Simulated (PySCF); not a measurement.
Energies: M06-2X/def2-TZVP (PySCF, density fitting, integration grid level 3) on PBE0-D3(BJ)/def2-SVP structures. Enthalpies at 298.15 K use unscaled PBE0-D3(BJ)/def2-SVP harmonic frequencies.

Task: Rank by C–H bond dissociation enthalpy (kJ/mol), weakest such bond computed, lowest first.
A. 3-fluoropropenenitrile, `N#C/C=C/F` (C3H2FN)
B. methoxymethyl fluoride, `COCF` (C2H5FO)
C. `FCC(Cl)Cl` (C2H3Cl2F)
D. allyl fluoride, `C=CCF` (C3H5F)

Result: D (350), C (395), B (407), A (459).

Sites or products: 1,1-dichloro-2-fluoroethane: `FC[C](Cl)Cl` + H•; 3-fluoropropenenitrile: `N#C/[C]=C/F` + H•; allyl fluoride: `C=C[CH]F` + H•; methoxymethyl fluoride: `[CH2]OCF` + H•.

Others at the same level:
```jsonl
{"molecule": "methylsulfanylsilane, CS[SiH3] (CH6SSi)", "C–H bond dissociation enthalpy (kJ/mol), weakest such bond computed": "398"}
{"molecule": "methylcyclopropane, CC1CC1 (C4H8)", "C–H bond dissociation enthalpy (kJ/mol), weakest such bond computed": "409"}
{"molecule": "F/C=C/Cl (C2H2ClF)", "C–H bond dissociation enthalpy (kJ/mol), weakest such bond computed": "462"}
```

Cost: 7 timed runs behind this (inputs of 6 to 12 atoms) needed 5.5 to 18 min of wall time each (median 8.7 min), on one thread of various Arm Neoverse and Intel Xeon processors. The hosts were shared, so the times are rough.
